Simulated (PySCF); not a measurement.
Deprotonation sites of oxalic acid

System: oxalic acid, `O=C(O)C(=O)O` (C2H2O4). Numbering: `[O:1]=[C:2]([OH:3])[C:4](=[O:5])[OH:6]`

Energies: ωB97X-D3(BJ)/ma-def2-TZVP (PySCF, density fitting, integration grid level 2) on PBE0-D3(BJ)/ma-def2-SVP structures. Zero-point and thermal terms (298.15 K, 1 bar) come from unscaled PBE0-D3(BJ)/ma-def2-SVP harmonic frequencies, with soft modes damped to free rotors in the entropy.

```csv
site,product,ΔH(acid) / kJ/mol,ΔG(acid) / kJ/mol
O3 (acid OH oxygen),O=C([O-])C(=O)O,1379,1345
```

ΔH and ΔG refer to AH → A⁻ + H⁺ in the gas phase. Sites whose products fell apart, merged with another or lost in a GFN2-xTB screen aren't listed.

Measured values (NIST Chemistry WebBook, evaluated or the median of agreeing entries): deprotonation enthalpy (ΔH) 1356 kJ/mol (computed 1379, difference 23); gas-phase acidity (ΔG) 1323 kJ/mol (computed 1345, difference 22).

The PySCF run behind this (8 atoms in its input) took 2.8 min of wall time on one thread of AMD EPYC 9R45, with a peak memory of 0.69 GiB. The host was shared with other jobs.
